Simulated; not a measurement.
Someone proposes this structure and relaxes it. CH3O (intended: SMILES C[O]), every atom displaced at random, sigma 0.40 A.

```xyz
5

C      0.2549     0.6989    -0.2396
O      1.5471    -0.1660    -0.5727
H     -0.4768    -0.2647     0.7572
H     -0.7914     0.8241     0.3855
H     -0.5338    -1.0923    -0.3305
```
Charge 0, spin multiplicity 2.

What does the optimisation end at, by Hartree-Fock/def2-TZVP, unrestricted?

After 45 energy evaluations the energy has fallen by 189.8 kcal/mol and it ends as separated CHO + H2 (closest contact H3···H4 3.6 Å). Against the start: Newly counted as bonds: H3–H5 (1.37 → 0.74 Å). The end point (C1): not converged to a minimum (a soft mode at 26i cm⁻¹ is left).

Final geometry:
```xyz
5

C      0.8040     1.2650    -0.6454
O      1.9283     1.1159    -0.4568
H     -1.1103    -1.9418     0.7421
H      0.0105     1.3762     0.1198
H     -1.6324    -1.8152     0.2402
```

Another start of this set ends 24.3 kcal/mol lower at this level (the intended structure, SMILES C[O]; Cs). At the end point <S²> = 0.76. Which piece holds the spin is not read from the run. Distances between the pieces and their soft modes are only loosely converged. Bonds are judged by distance (1.2 times the sum of covalent radii, 1.32 for bridging hydrogen, 1.5 where pieces are held stiffly; atoms across a flat four-ring of two O, N, S or halogen bridges, and doubly bridged s-block atoms, are not joined).
